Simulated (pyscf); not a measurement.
HO–Hf(OH)(OH)–OH → water (H₂O) + O=Hf(OH)–OH, an elimination (singlet surface; Hf–O, H–O broken, H–O formed). Structures and frequencies: ωB97X-D3(BJ)/def2-SVP in PySCF. Energies in kcal/mol from the reactant's lowest minimum found.

Small-basis levels: PySCF, no dispersion term, spherical d functions. 

Question: In single points B3LYP/6-31G*+LANL2DZ puts the saddle at 43.4 kcal/mol and the reaction energy at +75.3 kcal/mol. Should these be trusted to within a few kcal/mol? Compare with ωB97M-D3(BJ)/def2-TZVP.

Answer: ωB97M-D3(BJ)/def2-TZVP gives ΔE‡ = 50.0 kcal/mol and ΔE = +80.3 kcal/mol. B3LYP/6-31G*+LANL2DZ lies 6.6 kcal/mol under it in the barrier and 5.0 kcal/mol under it in the reaction energy, so on this step it does not hold to within 3.0 kcal/mol. ωB97M-D3(BJ)/def2-TZVP has limits of its own. On the product side the descent ends in an adduct with a Hf–O contact, 35.5 kcal/mol under the separated species and 2.9 kcal/mol under the saddle at ωB97X-D3(BJ)/def2-TZVP. At ωB97M-D3(BJ) the saddle lies under the separated products, which points to a path from their complex (located at ωB97X-D3(BJ) alone), and parting the products costs more than the saddle. What is counted as broken (Hf–O) persists as a longer contact in the product adduct; parting that adduct is a step of its own. At the saddle there is also a short H–Hf contact that neither side keeps. This is the saddle that the search found; another between the same sides may lie lower. In the def2 sets elements past Kr carry core potentials, without spin-orbit coupling.
